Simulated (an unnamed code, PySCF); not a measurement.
**Rock-salt MgSe: band gap by level of theory**

No measured gap is given here.

```csv
level (code),value (eV),cell (Å³/atom)
LDA+SOC (unnamed code),1.51 (indirect),20.35
PBE (unnamed code),1.82 (indirect),20.35
rVV10 (unnamed code),1.67 (indirect),21.14
r²SCAN (unnamed code),2.49 (indirect),20.35
evGW@PBE (PySCF),3.51 ± 0.1,20.35
```

Computed values are for a static lattice. Spin–orbit coupling is included only where a level's name says +SOC; with heavier elements it mostly lowers gaps and can invert bands.  A ± on a computed value is a rough bar: the spread of its extrapolation, a floor set from checks against published values, or a statistical error. Values are at the measured cell; rVV10 at the level's own equilibrium cell. Cutoffs differ between the levels. The unnamed code's density-functional and Hartree–Fock values are scalar-relativistic unless marked +SOC, with PAW data made under PBE.

The unnamed code is an electronic-structure program.
